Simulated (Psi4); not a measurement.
**SCAN/6-311++G(3df,3pd) (sweep point 9) run of PHF2 (SMILES FPF)**

Aim: the vertical ionisation energy of PHF2 at SCAN/6-311++G(3df,3pd) (sweep point 9), from 2 runs. The job is set up through a Python script.

The results are computed with Psi4 1.11.

### Step 1. The structure to begin with

PHF2 has 4 atoms, charge 0, and is taken as a singlet. As SMILES, `FPF`. The shape is that of a GFN2-xTB optimisation.

Bond lengths: F1–P2 1.617 Å, P2–F3 1.617 Å, P2–H4 1.418 Å. Angles: F1–P2–F3 94.7°, F1–P2–H4 92.6°, F3–P2–H4 92.6°.

### Step 2. The energy at SCAN/6-311++G(3df,3pd) (sweep point 9)

Contents of f2hp.py:

```python
import psi4

psi4.set_memory('1600 MB')
psi4.set_num_threads(1)
psi4.core.set_output_file('psi4.out', False)

m = psi4.geometry("""
F      2.26899416     1.14116781    -0.46118766
P     -0.03930630    -0.81828921    -0.86927402
F     -2.22451000     1.25757494    -0.36970602
H     -0.00517785    -1.58045355     1.70016770
units bohr
symmetry c1
""")

options = {'basis': '6-311++G(3df,3pd)', 'puream': True, 'scf_type': 'pk', 'dft_radial_points': 99, 'dft_spherical_points': 590}
psi4.set_options(options)

e, wfn = psi4.energy('scan', molecule=m, return_wfn=True)
print(f'scan energy: {e:.10f} Eh')
```

The run is started by

```
$ python f2hp.py
```

psi4.out:

```text
=> Loading Basis Set <=

    Name: 6-311++G(3DF,3PD)
    Role: ORBITAL
    Keyword: BASIS

         ---------------------------------------------------------
                                   SCF
                              RKS Reference
                        1 Threads,   1525 MiB Core
         ---------------------------------------------------------

  ==> Geometry <==

    Molecular point group: c1
    Full point group: C1

    Geometry (in Bohr), charge = 0, multiplicity = 1:

       Center              X                  Y                   Z               Mass
    ------------   -----------------  -----------------  -----------------  -----------------
         F            2.274389458805     0.874886104060     0.124662717405    18.998403162730
         P           -0.033911001195    -1.084570915940    -0.283423642595    30.973761998420
         F           -2.219114701195     0.991293234060     0.216144357405    18.998403162730
         H            0.000217448805    -1.846735255940     2.286018077405     1.007825032230

  Running in c1 symmetry.

  Rotational constants: A =      0.73525  B =      0.30261  C =      0.22550 [cm^-1]
  Rotational constants: A =  22042.27507  B =   9071.98576  C =   6760.21807 [MHz]
  Nuclear repulsion =  116.320293543093484

  Charge       = 0
  Multiplicity = 1
  Electrons    = 34
  Nalpha       = 17
  Nbeta        = 17

  ==> Algorithm <==

  SCF Algorithm Type is PK.
  DIIS enabled.
  MOM disabled.
  Fractional occupation disabled.
  Guess Type is SAD.
  Energy threshold   = 1.00e-06
  Density threshold  = 1.00e-06
  Integral threshold = 1.00e-12

  ==> Primary Basis <==

  Basis Set: 6-311++G(3DF,3PD)
    Blend: 6-311++G(3DF,3PD)
    Number of shells: 51
    Number of basis functions: 143
    Number of Cartesian functions: 162
    Spherical Harmonics?: true
    Max angular momentum: 3

  ==> DFT Potential <==

   => LibXC <=

    Version 7.1.2

   => Composite Functional: SCAN <=

    Deriv               =              1
    GGA                 =           TRUE
    Meta                =           TRUE

    Exchange Hybrid     =          FALSE
    MP2 Hybrid          =          FALSE

   => Exchange Functionals <=

    1.0000   XC_MGGA_X_SCAN

   => Correlation Functionals <=

    1.0000   XC_MGGA_C_SCAN

   => LibXC Density Thresholds  <==

    XC_MGGA_C_SCAN:  1.00E-15
    XC_MGGA_X_SCAN:  1.00E-15

   => Molecular Quadrature <=

    Radial Scheme          =       TREUTLER
    Pruning Scheme         =           NONE
    Nuclear Scheme         =       TREUTLER

    Blocking Scheme        =         OCTREE
    BS radius alpha        =              1
    Pruning alpha          =              1
    Radial Points          =             99
    Spherical Points       =            590
    Total Points           =         228092
    Total Blocks           =           1711
    Max Points             =            256
    Max Functions          =            137
    Weights Tolerance      =       1.00E-15

  ==> Integral Setup <==

  Using in-core PK algorithm.
   Calculation information:
      Number of atoms:                   4
      Number of AO shells:              51
      Number of primitives:             82
      Number of atomic orbitals:       162
      Number of basis functions:       143

      Integral cutoff                 1.00e-12
      Number of threads:                 1

  Performing in-core PK
  Using 106017912 doubles for integral storage.
  We computed 803696 shell quartets total.
  Whereas there are 879801 unique shell quartets.

  ==> DiskJK: Disk-Based J/K Matrices <==

    J tasked:                  Yes
    K tasked:                   No
    wK tasked:                  No
    Memory [MiB]:             1029
    Schwarz Cutoff:          1E-12

  Cached 6.3% of DFT collocation blocks in 0.117 [GiB].

  Minimum eigenvalue in the overlap matrix is 1.0678889360E-03.
  Reciprocal condition number of the overlap matrix is 1.5729742153E-04.
    Using symmetric orthogonalization.

  ==> Pre-Iterations <==

  SCF Guess: Superposition of Atomic Densities via on-the-fly atomic UHF (no occupation information).

   -------------------------
    Irrep   Nso     Nmo
   -------------------------
     A        143     143
   -------------------------
    Total     143     143
   -------------------------

  ==> Iterations <==

                        Total Energy        Delta E     RMS |[F,P]|

   @RKS iter SAD:  -541.40782517121613   -5.41408e+02   0.00000e+00
   @RKS iter   1:  -541.66180543876214   -2.53980e-01   3.95246e-03 DIIS/ADIIS
   @RKS iter   2:  -541.48322498050720    1.78580e-01   6.42009e-03 DIIS/ADIIS
   @RKS iter   3:  -541.73502390014050   -2.51799e-01   1.06216e-03 DIIS/ADIIS
   @RKS iter   4:  -541.74240389495662   -7.37999e-03   1.00551e-04 DIIS/ADIIS
   @RKS iter   5:  -541.74247840326359   -7.45083e-05   2.04943e-05 DIIS
   @RKS iter   6:  -541.74248141053397   -3.00727e-06   3.57451e-06 DIIS
   @RKS iter   7:  -541.74248150921596   -9.86820e-08   1.19882e-06 DIIS
   @RKS iter   8:  -541.74248152090354   -1.16876e-08   4.58023e-07 DIIS
  Energy and wave function converged.

  ==> Post-Iterations <==

   Electrons on quadrature grid:
      Ntotal   =   33.9999993406 ; deviation = -6.594e-07

    Orbital Energies [Eh]
    ---------------------

    Doubly Occupied:

       1A    -76.884538     2A    -24.507970     3A    -24.507948
       4A     -6.569044     5A     -4.718472     6A     -4.715170
       7A     -4.707227     8A     -1.199938     9A     -1.168251
      10A     -0.626132    11A     -0.494020    12A     -0.480274
      13A     -0.451249    14A     -0.406503    15A     -0.391050
      16A     -0.388871    17A     -0.269442

    Virtual:

      18A     -0.068006    19A     -0.047364    20A      0.023903
      21A      0.062734    22A      0.067845    23A      0.074603
      24A      0.096811    25A      0.143081    26A      0.177317
      27A      0.183134    28A      0.232937    29A      0.233023
      30A      0.265910    31A      0.265938    32A      0.274860
      33A      0.299337    34A      0.302184    35A      0.308390
      36A      0.326343    37A      0.344458    38A      0.349261
      39A      0.391186    40A      0.442062    41A      0.510708
      42A      0.517921    43A      0.562150    44A      0.587605
      45A      0.739156    46A      0.787244    47A      0.797394
      48A      0.830157    49A      0.870786    50A      0.941186
      51A      0.944698    52A      0.970617    53A      1.074580
      54A      1.082602    55A      1.158335    56A      1.221066
      57A      1.256252    58A      1.260942    59A      1.287258
      60A      1.294372    61A      1.296464    62A      1.340684
      63A      1.349076    64A      1.379790    65A      1.425621
      66A      1.506374    67A      1.515140    68A      1.555310
      69A      1.642621    70A      1.657991    71A      1.843081
      72A      1.884180    73A      1.912950    74A      1.959243
      75A      1.984054    76A      2.010181    77A      2.025148
      78A      2.077392    79A      2.155602    80A      2.413912
      81A      2.456945    82A      2.494042    83A      2.733855
      84A      3.188285    85A      3.195693    86A      3.537705
      87A      3.549288    88A      4.054148    89A      4.221810
      90A      4.397051    91A      4.410099    92A      4.507455
      93A      4.545376    94A      4.580085    95A      4.608501
      96A      4.625550    97A      4.664174    98A      4.687631
      99A      4.716382   100A      4.753862   101A      4.851366
     102A      5.148460   103A      5.181864   104A      6.293724
     105A      6.328322   106A      6.357708   107A      6.398945
     108A      6.570915   109A      6.698249   110A      6.713804
     111A      6.736416   112A      6.736646   113A      6.738497
     114A      6.749891   115A      6.797222   116A      6.811758
     117A      6.819651   118A      6.877956   119A      6.965661
     120A      7.043187   121A      7.076407   122A      7.148044
     123A      7.491094   124A      8.074657   125A      8.502746
     126A      8.516562   127A      9.267147   128A     14.121838
     129A     14.166840   130A     14.409423   131A     19.486910
     132A     19.498325   133A     19.516477   134A     19.522922
     135A     19.567631   136A     19.579475   137A     19.614932
     138A     19.656522   139A     19.685516   140A     19.718323
     141A     66.932928   142A     66.954933   143A    164.169642

    Final Occupation by Irrep:
              A
    DOCC [    17 ]
    NA   [    17 ]
    NB   [    17 ]

  @RKS Final Energy:  -541.74248152090354

   => Energetics <=

    Nuclear Repulsion Energy =            116.3202935430934843
    One-Electron Energy =                -982.7012029188601900
    Two-Electron Energy =                 369.2121469458203364
    DFT Exchange-Correlation Energy =     -44.5737190909571552
    Empirical Dispersion Energy =           0.0000000000000000
    VV10 Nonlocal Energy =                  0.0000000000000000
    Total Energy =                       -541.7424815209035387

Computation Completed

Properties will be evaluated at   0.000000,   0.000000,   0.000000 [a0]

Properties computed using the SCF density matrix

 Multipole Moments:

 ------------------------------------------------------------------------------------
     Multipole            Electronic (a.u.)      Nuclear  (a.u.)        Total (a.u.)
 ------------------------------------------------------------------------------------

 L = 1.  Multiply by 2.5417464519 to convert [e a0] to [Debye]
 Dipole X            :         -0.0025154           -0.0109748           -0.0134901
 Dipole Y            :          0.7298856           -1.3196850           -0.5897993
 Dipole Z            :         -1.0065147            1.1019271            0.0954124
 Magnitude           :                                                    0.5976192

 ------------------------------------------------------------------------------------

	total time  =         22 seconds =       0.37 minutes
```

The script printed:

```text
scan energy: -541.7424815209 Eh
```

Wall time 24 s (1 thread of Intel Xeon Platinum 8488C (Sapphire Rapids), shared host); peak memory 1.1 GiB.

(Part 1 of 2 ends here.)
